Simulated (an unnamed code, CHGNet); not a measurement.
**Equilibrium volume per atom of tetradymite Bi₂Se₃ at several levels of theory**

No measured value is used here.

```json
[
 {"level (code)": "CHGNet 0.3.0", "value (Å³/atom)": "29.87"},
 {"level (code)": "LDA (unnamed code)", "value (Å³/atom)": "___"},
 {"level (code)": "PBE (unnamed code)", "value (Å³/atom)": "31.88"},
 {"level (code)": "PBE-D3(BJ) (unnamed code)", "value (Å³/atom)": "28.22"},
 {"level (code)": "r²SCAN (unnamed code)", "value (Å³/atom)": "30.26"},
 {"level (code)": "PBE0-D4 (unnamed code)", "value (Å³/atom)": "___"}
]
```

Question: What belongs in the gaps?

Answer: 
- LDA (unnamed code), value (Å³/atom): 27.15
- PBE0-D4 (unnamed code), value (Å³/atom): 27.81

Density-functional levels without +SOC have no spin–orbit coupling. LDA: LDA has no dispersion term either, though it tends to give short spacings of layers, chains or molecules. PBE, r²SCAN: for a layered or molecular solid the relaxed cell lies over 5 % above the published volume, where the minimum can be shallow. PBE, r²SCAN: the cell comes from a level without a dispersion term, which matters for the spacing of layers, chains or molecules. Cutoffs and k meshes differ between the levels. The unnamed code's density-functional and Hartree–Fock values are scalar-relativistic unless marked +SOC, with PAW data made under PBE.

Machine-learned potentials (CHGNet 0.3.0) are trained on DFT data: a solid inside that data is no test of them.
